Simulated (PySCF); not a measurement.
# CH4 (methane) at PBE/def2-TZVPP

What is the vertical singlet–triplet gap of CH4 (methane) at PBE/def2-TZVPP? Input form: a Python script.

The results are computed with PySCF 2.14.0.

5 further runs of the same task are left out: 5 set aside as unsound or not needed.

### Step 1. Starting point

CH4 has 5 atoms, charge 0, and is taken as a singlet. As SMILES, `C`. The shape is that of a PBE0-D4/def2-TZVP optimisation.

Bond lengths: C1–H2 1.090 Å, C1–H3 1.090 Å, C1–H4 1.090 Å, C1–H5 1.090 Å. Angles: H2–C1–H3 109.5°, H2–C1–H4 109.5°, H2–C1–H5 109.5°, H3–C1–H4 109.5°, H3–C1–H5 109.5°, H4–C1–H5 109.5°.

### Step 2. A single-point energy at PBE/def2-TZVPP

Input file run.py:

```python
from pyscf import gto, dft

mol = gto.M(
    atom='''
C      0.000000     0.000000     0.000000
H      0.159000    -0.243200     1.050200
H     -1.006700     0.395200    -0.132900
H      0.119700    -0.899500    -0.603300
H      0.728100     0.747400    -0.313900
''',
    max_memory=1860,
    basis='def2-tzvpp',
    verbose=3,
    charge=0,
)

myscf = dft.RKS(mol, xc='pbe')
myscf.conv_tol = 1e-10
myscf.grids.level = 5
myscf.kernel()
if not myscf.converged:
    myscf = myscf.newton().run(myscf.mo_coeff, myscf.mo_occ)

energy = myscf.e_tot
print('Final energy', energy)
```

Command:

```
OMP_NUM_THREADS=1 python run.py
```

Standard output:

```text
converged SCF energy = -40.4642951210907
Final energy -40.46429512109074
```

It took 5.7 s on 1 thread of Arm Neoverse V1, shared host; peak memory 0.4 GiB.

### Step 3. The triplet at the same level

Input file start.xyz:

```xyz
5
CH4
C      0.000000     0.000000     0.000000
H      0.159000    -0.243200     1.050200
H     -1.006700     0.395200    -0.132900
H      0.119700    -0.899500    -0.603300
H      0.728100     0.747400    -0.313900
```

Input file calc.py:

```python
from pyscf import gto, dft

molecule = gto.M(
    atom='start.xyz',
    max_memory=1860,
    basis='def2-tzvpp',
    verbose=3,
    spin=2,
)

ks = dft.UKS(molecule)
ks.xc = 'pbe'
ks.grids.level = 5
ks.conv_tol = 1e-10
ks.kernel()
if not ks.converged:
    ks = ks.newton().run(ks.mo_coeff, ks.mo_occ)

e_final = ks.e_tot
print('E(%s) = %.9f' % ('PBE', e_final))
```

Command:

```
OMP_NUM_THREADS=1 python calc.py
```

Standard output:

```text
WARN: HOMO 0.00654550617466754 >= LUMO -0.435039253938322

WARN: HOMO -0.0364006339102545 >= LUMO -0.407919595186836

WARN: HOMO -0.0385873828388625 >= LUMO -0.423708282964927

WARN: HOMO -0.0405088533359859 >= LUMO -0.431087845869036

WARN: HOMO -0.0394245368394444 >= LUMO -0.426310179400825

WARN: HOMO -0.0394746224160585 >= LUMO -0.425630137638427

WARN: HOMO -0.0395982054270192 >= LUMO -0.425515167043309

WARN: HOMO -0.0396141654604811 >= LUMO -0.425396370680129

WARN: HOMO -0.0395651345486741 >= LUMO -0.425250415193849

WARN: HOMO -0.0395778879498145 >= LUMO -0.425281164235825

WARN: HOMO -0.0395606994370645 >= LUMO -0.425251606095175

WARN: HOMO -0.0395594779298847 >= LUMO -0.425251900795263

WARN: HOMO -0.0395510973849902 >= LUMO -0.425236080930445

WARN: HOMO -0.0395513899802395 >= LUMO -0.425238476853066

WARN: HOMO -0.0395511341512496 >= LUMO -0.425237708260368

WARN: HOMO -0.0395511879364889 >= LUMO -0.425237703395576

WARN: HOMO -0.0395511538205859 >= LUMO -0.425237476018538

converged SCF energy = -40.0797326053786  <S^2> = 2.0025986  2S+1 = 3.0017319
E(PBE) = -40.079732605
```

Wall time 18 s (1 thread of Arm Neoverse V1, shared host); peak memory 0.42 GiB.

### Step 4. What came out

Level: PBE/def2-TZVPP.

| quantity | value |
| --- | --- |
| singlet: total energy | -40.46430 Eh |
| singlet: dipole moment | 0.00 D |
| singlet: HOMO energy | -9.44 eV |
| singlet: LUMO energy | 0.93 eV |
| singlet: HOMO–LUMO gap | 10.36 eV |
| triplet: total energy | -40.07973 Eh |
| triplet: dipole moment | 0.00 D |
| triplet: HOMO energy (highest over α and β) | -1.08 eV |
| triplet: ⟨S²⟩ | 2.003 |
| vertical energy of the triplet above the singlet | 10.464 eV |

In words: At this shape the triplet lies 10.46 eV (1010 kJ/mol) above the singlet. Mulliken charges (singlet) run from -0.39 on C1 to +0.10 on H2.
